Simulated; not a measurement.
Species: ketene, C₂H₂O (charge 0, singlet). SMILES: O=C=C
Geometry from a B3LYP-D3(BJ)/def2-TZVP optimisation:
```xyz
5

C      0.0091     0.0017    -1.2056
C     -0.0008    -0.0001     0.1027
H      0.0282     0.9401    -1.7377
H     -0.0018    -0.9351    -1.7406
O     -0.0096    -0.0018     1.2620
```
Charge 0, spin multiplicity 1.

PBE/6-31G* beside other levels, property by property. Terms: each state is the SCF solution reached for its charge and spin; UHF or UKS for open shells; atomisation electronic, to ground-state atoms; no spin-orbit coupling; non-relativistic; no dispersion term unless named; valence correlation only; 6-311+G** with 5d; 6-31G* and kin with 6d, 5d where marked. Basis-set limits of correlation are two-point, X^-3; Hartree-Fock from the larger set. [CCSD(T)-MP2]/basis is that difference in the basis named. Ab initio and DFT rows: single points at B3LYP-D3(BJ) geometries, with unscaled harmonic terms from B3LYP/6-31G* at its own minima, enthalpies of formation by atomisation with measured atoms. Sets without +, aug- or the D of def2-TZVPD hold no diffuse functions, which anions need. Levels can end on unlike triplets.

Measured values: Active Thermochemical Tables 1.112 (ions: stationary electron), as tabulated in the package chemicals; NIST CCCBDB, as tabulated in the package chemicals; they hold spin-orbit and core effects, anharmonicity. Coupled cluster is a level with limits of its own, used here on species with T1 under 0.025 (0.045 for open shells) and stable references: (a) RI-MP2/CBS(aug-cc-pVTZ,aug-cc-pVQZ)+[CCSD(T)-MP2]/aug-cc-pVTZ; (b) RI-MP2/CBS(cc-pVTZ,cc-pVQZ)+[CCSD(T)-MP2]/cc-pVTZ; (c) CCSD(T)/CBS(cc-pVTZ,cc-pVQZ).

```tsv
property	PBE/6-31G*	B3LYP/STO-3G	B3LYP/6-31G*	B3LYP/6-311+G**	to compare with
C-H bond dissociation enthalpy at 298 K, to [CH]=C=O + H atom (kcal/mol)	101.4	124.9	103.1	103.4	106.2 measured
vertical ionisation energy to the doublet (eV)	9.50	7.97	9.58	9.84	9.85 coupled cluster (a)
enthalpy of formation at 298 K (kcal/mol)	-34.9	-38.4	-8.5	-7.5	-11.6 measured
size of the dipole moment (D)	1.31	0.52	1.43	1.54	1.42 measured
vertical triplet-singlet gap, E(triplet) - E(singlet) (eV)	3.59	3.58	3.51	3.54	3.82 coupled cluster (a)
deprotonation enthalpy (C-H bond) at 298 K, to [CH-]=C=O + H+ (kcal/mol)	381.0	468.4	383.5	365.4	365.8 coupled cluster (a)
proton affinity at O (heteroatom site), enthalpy at 298 K, to C=C=[OH+] (kcal/mol)	155.1	193.4	156.1	154.5	155.1 coupled cluster (b)
atomisation energy (kcal/mol)	556.3	559.7	529.9	528.9	530.8 coupled cluster (c)
```

As the rows show:
- C-H bond dissociation enthalpy at 298 K, to [CH]=C=O + H atom: PBE/6-31G* lies 4.8 kcal/mol below the measured value.
- vertical ionisation energy to the doublet: PBE/6-31G* lies 0.35 eV below coupled cluster.
- enthalpy of formation at 298 K: PBE/6-31G* lies 23.3 kcal/mol below the measured value.
- size of the dipole moment: PBE/6-31G* lies 0.11 D below the measured value.
- vertical triplet-singlet gap, E(triplet) - E(singlet): PBE/6-31G* lies 0.23 eV below coupled cluster.
- deprotonation enthalpy (C-H bond) at 298 K, to [CH-]=C=O + H+: PBE/6-31G* lies 15.2 kcal/mol above coupled cluster.
- proton affinity at O (heteroatom site), enthalpy at 298 K, to C=C=[OH+]: PBE/6-31G* equals coupled cluster.
- atomisation energy: PBE/6-31G* lies 25.5 kcal/mol above coupled cluster.

The properties are those with a value to compare with, at most eight drawn at random. No case is left out for the size of its miss. Left out are saddle points of the reference geometry, anions that the best level run finds unbound, excited spin states, species near biochemistry, cases with under five habitual levels, runs that failed or whose electronic state is in doubt, and table entries that another table contradicts.
